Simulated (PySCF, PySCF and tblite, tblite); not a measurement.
# cyclohexene (C6H10): conformers and averaged spectra, part 2 of 2

PySCF and tblite. Atoms count from 0.

### 9 Shieldings, conformer 1: CAM-B3LYP/pcSseg-1

Job settings and geometry (Å):

```
{"job": {"xc": "CAM-B3LYP", "basis": "pcSseg-1", "kind": "nmr", "pop": false}, "charge": 0, "multiplicity": 1}
C     -0.188642     1.538558    -0.007769
C      1.074175     1.111524     0.108814
C      1.456711    -0.339350     0.118200
C      0.317022    -1.234892    -0.358042
C     -1.004814    -0.817643     0.275932
C     -1.366168     0.613964    -0.108166
H     -0.389300     2.615374    -0.031425
H      1.881104     1.846719     0.202290
H      2.352997    -0.491227    -0.507515
H      1.766864    -0.627369     1.140994
H      0.229159    -1.155198    -1.456017
H      0.541474    -2.290531    -0.137488
H     -0.912887    -0.884900     1.374430
H     -1.813349    -1.507536    -0.013503
H     -2.186780     0.987716     0.528137
H     -1.765164     0.643738    -1.140288
```

Output:

```text
coarse grid: 12720 points
cycle   1  E = -234.3974846100  dE =  8.257e-01  |g| = 2.951e-01  |ddm| = 3.455e+00
cycle   2  E = -234.4087235096  dE = -1.124e-02  |g| = 2.423e-01  |ddm| = 4.872e-01
cycle   3  E = -234.4234469212  dE = -1.472e-02  |g| = 3.295e-02  |ddm| = 2.305e-01
cycle   4  E = -234.4237223990  dE = -2.755e-04  |g| = 7.468e-03  |ddm| = 3.917e-02
cycle   5  E = -234.4237350845  dE = -1.269e-05  |g| = 2.382e-03  |ddm| = 8.923e-03
cycle   6  E = -234.4237365235  dE = -1.439e-06  |g| = 3.238e-04  |ddm| = 2.463e-03
final grid: 120968 points
cycle   7  E = -234.4764071214  dE = -2.876e-05  |g| = 3.653e-03  |ddm| = 1.600e-02
cycle   8  E = -234.4764075665  dE = -4.451e-07  |g| = 3.517e-03  |ddm| = 6.276e-03
cycle   9  E = -234.4764106428  dE = -3.076e-06  |g| = 1.566e-04  |ddm| = 2.937e-03
cycle  10  E = -234.4764106489  dE = -6.010e-09  |g| = 7.218e-05  |ddm| = 3.005e-04
cycle  11  E = -234.4764106501  dE = -1.211e-09  |g| = 2.391e-05  |ddm| = 8.569e-05
cycle  12  E = -234.4764106502  dE = -1.429e-10  |g| = 4.815e-06  |ddm| = 2.453e-05
converged SCF energy = -234.4764106502

GIAO shielding tensors (ppm)
atom      isotropic    diamagn.    paramagn.     s11        s22        s33       span
  0 C       43.430     253.945    -210.515    -78.433     53.222    155.501    233.934
  1 C       43.433     253.945    -210.512    -78.397     53.203    155.495    233.892
  2 C      154.701     245.604     -90.903    143.762    159.331    161.010     17.248
  3 C      157.721     245.530     -87.809    152.490    159.908    160.764      8.274
  4 C      157.713     245.529     -87.816    152.461    159.937    160.741      8.280
  5 C      154.701     245.599     -90.899    143.771    159.351    160.981     17.210
  6 H       25.511      29.868      -4.357     23.567     25.533     27.432      3.865
  7 H       25.510      29.868      -4.358     23.565     25.534     27.431      3.866
  8 H       29.456      28.978       0.478     25.106     27.556     35.706     10.600
  9 H       29.324      29.374      -0.050     25.700     27.208     35.063      9.363
 10 H       29.968      30.569      -0.602     25.985     28.357     35.562      9.576
 11 H       29.757      29.441       0.315     25.160     28.004     36.106     10.946
 12 H       29.966      30.571      -0.604     25.981     28.358     35.560      9.580
 13 H       29.755      29.439       0.316     25.158     28.004     36.103     10.945
 14 H       29.455      28.976       0.479     25.106     27.555     35.703     10.597
 15 H       29.322      29.366      -0.044     25.691     27.212     35.064      9.373
```

It took 16 s on 1 thread of Arm Neoverse V2, shared host; peak memory 0.98 GiB.

This run: HOMO -8.18 eV, LUMO 1.80 eV; dipole 0.30 D.

### 10 Single-point energy, conformer 1: CAM-B3LYP/cc-pVDZ

The job, as its differences from that of step 9:

```diff
@@ -1,2 +1,2 @@
-{"job": {"xc": "CAM-B3LYP", "basis": "pcSseg-1", "kind": "nmr", "pop": false}, "charge": 0, "multiplicity": 1}
+{"job": {"xc": "CAM-B3LYP", "basis": "cc-pVDZ", "kind": "sp"}, "charge": 0, "multiplicity": 1}
 C     -0.188642     1.538558    -0.007769
```

Output:

```text
coarse grid: 12720 points
cycle   1  E = -234.4618176551  dE =  8.723e-01  |g| = 2.864e-01  |ddm| = 7.188e+00
cycle   2  E = -234.4729806728  dE = -1.116e-02  |g| = 2.362e-01  |ddm| = 1.053e+00
cycle   3  E = -234.4874549578  dE = -1.447e-02  |g| = 3.074e-02  |ddm| = 4.452e-01
cycle   4  E = -234.4877118513  dE = -2.569e-04  |g| = 7.392e-03  |ddm| = 6.300e-02
cycle   5  E = -234.4877256619  dE = -1.381e-05  |g| = 2.107e-03  |ddm| = 1.730e-02
cycle   6  E = -234.4877268576  dE = -1.196e-06  |g| = 2.879e-04  |ddm| = 4.304e-03
final grid: 120968 points
cycle   7  E = -234.5078349449  dE = -1.805e-05  |g| = 3.325e-03  |ddm| = 3.318e-02
cycle   8  E = -234.5078353469  dE = -4.020e-07  |g| = 3.213e-03  |ddm| = 1.219e-02
cycle   9  E = -234.5078380170  dE = -2.670e-06  |g| = 1.441e-04  |ddm| = 5.533e-03
cycle  10  E = -234.5078380224  dE = -5.422e-09  |g| = 6.070e-05  |ddm| = 4.290e-04
cycle  11  E = -234.5078380234  dE = -9.383e-10  |g| = 2.176e-05  |ddm| = 1.543e-04
converged SCF energy = -234.5078380234
```

Wall time 5.6 s (1 thread of Arm Neoverse V2, shared host); peak memory 0.85 GiB.

In short: HOMO -8.02 eV, LUMO 2.07 eV; dipole 0.27 D.

### 11 Averages: properties at CAM-B3LYP/pcSseg-1

Job settings and geometry (Å):

```
{"job": {"study": "conf", "smiles": "C1=CCCCC1", "search": {"seed": 6293, "n_embed": 90, "ff_keep": 14, "window": 3.0, "nmax": 8, "temps": [180, 230, 298.15, 330, 400], "t_ref": 298.15, "order": 0.001, "geom": true}, "level": {"nmr": {"xc": "CAM-B3LYP", "basis": "pcSseg-1"}, "sp": {"xc": "CAM-B3LYP", "basis": "cc-pVDZ"}, "change": "CAM-B3LYP/pcSseg-1; energies CAM-B3LYP/cc-pVDZ", "top": 4}, "kind": "conf"}, "charge": 0, "multiplicity": 1}
C     -0.188642     1.538558    -0.007769
C      1.074175     1.111524     0.108814
C      1.456711    -0.339350     0.118200
C      0.317022    -1.234892    -0.358042
C     -1.004814    -0.817643     0.275932
C     -1.366168     0.613964    -0.108166
H     -0.389300     2.615374    -0.031425
H      1.881104     1.846719     0.202290
H      2.352997    -0.491227    -0.507515
H      1.766864    -0.627369     1.140994
H      0.229159    -1.155198    -1.456017
H      0.541474    -2.290531    -0.137488
H     -0.912887    -0.884900     1.374430
H     -1.813349    -1.507536    -0.013503
H     -2.186780     0.987716     0.528137
H     -1.765164     0.643738    -1.140288
```

Output:

```text
conformer  sym    E(xTB)   E(DFT)   G(298.15 K)  weight  dipole/D
    1     C2      0.000    0.000    0.000   1.0000    0.271

mean shielding (ppm) by class
class atoms           180 K      230 K   298.15 K      330 K      400 K
  0 C  0,1           43.432     43.432     43.432     43.432     43.432
  1 C  2,5          154.701    154.701    154.701    154.701    154.701
  2 C  3,4          157.717    157.717    157.717    157.717    157.717
  3 H  6,7            25.51      25.51      25.51      25.51      25.51
  4 H  8,9,14        29.389     29.389     29.389     29.389     29.389
  5 H  10,11,12      29.861     29.861     29.861     29.861     29.861
```

Run time: 22 s. Hardware: 1 thread of Arm Neoverse V2, shared host. This counts the runs that the step sums up.

Against the first level, at 298 K (shifts, ppm; largest changes first):

```
             atoms  PBE0/pcSseg-1 in chloroform  CAM-B3LYP/pcSseg-1  change
            C0, C1                        137.3               139.0    +1.7
            C2, C5                         28.5                27.7    -0.8
            C3, C4                         24.9                24.7    -0.2
            H6, H7                         5.96                5.82   -0.14
  H8, H9, H14, H15                         2.03                1.94   -0.09
H10, H11, H12, H13                         1.49                1.47   -0.02
```

Weights: from B3LYP/def2-TZVP in chloroform energies 1: 100 %; from CAM-B3LYP/cc-pVDZ energies 1: 100 % (with a dispersion term where the level has one and the same thermal terms, so they don't follow from the SCF energies alone). Times: 88 s and 22 s.

### 12 Outcome

This closing draws on all 2 parts.

| quantity | value |
| --- | --- |
| conformers | 1; the first in weight is no. 1 (C2), 100 % at 298 K |
| root-mean-square dipole | 0.44 D |
| averaged ¹³C shifts (PBE0/pcSseg-1 in chloroform) | 137.3, 28.5, 24.9 ppm |
| averaged ¹H shifts (PBE0/pcSseg-1 in chloroform) | 5.96, 2.03, 1.49 ppm |

What this shows: The search found one conformer in the window, so the averages are its own values. Against 3 measured ¹H shifts the average misses by 0.15 ppm. Vibration is missing from the shifts, so part of that gap is not the functional's. Going from PBE0/pcSseg-1 in chloroform to CAM-B3LYP/pcSseg-1 moves C0 most, by 1.7 ppm.
